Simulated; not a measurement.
# Molecular dynamics of CH6Si

The input (input.yaml):

```yaml
crystal:
  periodic: [false, false, false]
  atoms:
    - { symbol: Si, position_ang: [0.263312, 0.014503, -0.491926] }
    - { symbol: C, position_ang: [1.006953, -0.000627, 1.709169] }
    - { symbol: H, position_ang: [0.050979, -0.279863, 2.163839] }
    - { symbol: H, position_ang: [1.783249, -0.733149, 1.965774] }
    - { symbol: H, position_ang: [1.308342, 1.016668, 1.985237] }
    - { symbol: H, position_ang: [1.589441, -0.008233, 0.245589] }
    - { symbol: H, position_ang: [-0.558178, 1.20445, -0.111104] }
    - { symbol: H, position_ang: [-0.541497, -1.213749, -0.204478] }
basis:
  gaussian: { orbitals: def2-SVP }
hamiltonian:
  xc: b3lyp
  dispersion: d4
md:
  timestep: 0.5
  n_steps: 200
  ensemble: nve
  temperature: 300.0
  initial_velocities: maxwell_boltzmann
  seed: 3266
```

Launched with:

```bash
$ dft run input.yaml --threads 1 --pin off --max-ram 2048MiB --backend cpu --events-out ev --progress --plain --runs-dir out
```

It starts at the highest image of a converged band. Of that band: Neighbouring images differ by up to 1.5 eV, so the band resolves the path poorly. A vibrational analysis at the climbing image gives one clearly imaginary mode, 1189i cm⁻¹: a first-order saddle point.

Output, in part (step lines, the closing report, with atoms numbered from 0):

```
md step     0: t =     0.00 fs  T =   300.0 K  F+E_penalty+E_count = -9007.01714424 eV  E_kin = 0.232668 eV  conserved = -9006.78447624 eV  (22 SCF iters)
[... lines left out ...]
Total energy: -9007.40147636 eV, -331.0158988204 hartree
Atom 0 at    -0.020294     0.014168    -1.176295 Å, force     0.096269     0.751108     0.189393 eV/Å
Atom 1 at     1.610504    -0.000885     2.955834 Å, force    -2.261641     0.244563     3.901035 eV/Å
Atom 2 at     0.585454    -0.272597     2.814252 Å, force    -1.077255    -0.149125    -0.379553 eV/Å
Atom 3 at     2.016554    -0.738403     3.625725 Å, force     0.456942    -0.226286     0.865702 eV/Å
Atom 4 at     1.660862     1.016816     3.313788 Å, force     0.085274     0.473991     0.610203 eV/Å
Atom 5 at     2.126020    -0.048863     2.123881 Å, force     2.778150    -0.343678    -5.037708 eV/Å
Atom 6 at    -0.980835     1.097811    -0.559790 Å, force     0.308884    -0.393279    -0.208299 eV/Å
Atom 7 at    -1.065570    -1.056233    -1.059886 Å, force    -0.386623    -0.357294     0.059225 eV/Å
Dipole moment:    -0.039395    -0.030191     0.015468 e Å
```

The steps, from the saved trajectory:

```csv
time (fs),T (K),potential energy less start (eV),conserved less start (meV/atom)
0,300,0.000,0.00
3,116,0.145,0.23
6,198,0.080,0.08
9,303,0.000,0.19
12,699,-0.309,0.11
15,585,-0.221,0.02
18,1012,-0.556,-0.49
21,778,-0.370,0.09
24,648,-0.268,0.26
27,1230,-0.725,-0.44
30,638,-0.256,0.80
33,1189,-0.691,-0.21
36,627,-0.251,0.33
39,1268,-0.754,-0.42
42,614,-0.236,0.91
45,1123,-0.640,-0.18
48,665,-0.281,0.30
51,1297,-0.778,-0.58
54,647,-0.263,0.71
57,1058,-0.589,-0.13
60,560,-0.199,0.38
63,1287,-0.773,-0.92
66,880,-0.452,-0.24
69,801,-0.388,0.15
72,675,-0.289,0.26
75,1079,-0.611,-0.86
78,1069,-0.603,-0.89
81,639,-0.261,0.28
84,813,-0.397,0.09
87,782,-0.375,-0.06
90,1184,-0.692,-0.81
93,458,-0.120,0.36
96,970,-0.521,-0.19
99,583,-0.213,0.87
```

The run went to its last step. The conserved energy stayed within 1.1 meV per atom of its start (net change -0.12 meV per atom), so the integration is sound. The kinetic energy rose, since the run started high on the potential surface and went downhill. It ends in pieces (CH4 + H2Si), so much of that is their flight and rotation, not heat. A run of 0.1 ps of so small a system gives no equilibrium averages. The orbitals stay closed-shell, which can raise the energy where a bond breaks towards radicals; this wasn't checked here.

Between its relaxed ends the band would form C2–H6 and break Si1–C2, Si1–H6. These pairs go: C2–H6 1.58 → 0.98 Å, Si1–C2 2.32 → 4.44 Å, Si1–H6 1.52 → 3.94 Å. In the last frame they stand as after the step (other bonds may differ from the relaxed reactants and products). It ends as CH4 + H2Si. Pairs count as bonded within 1.25 times the sum of covalent radii (0.12 Å more for H–H).

Last frame:

```xyz
8
Properties=species:S:1:pos:R:3
Si -0.020 0.014 -1.176
C 1.611 -0.001 2.956
H 0.586 -0.273 2.814
H 2.017 -0.738 3.626
H 1.661 1.017 3.314
H 2.126 -0.049 2.124
H -0.981 1.098 -0.560
H -1.066 -1.056 -1.060
```

The run took 2.5 min on 1 thread of Intel(R) Xeon(R) 6975P-C (Granite Rapids) (shared host), peak memory 0.12 GiB.
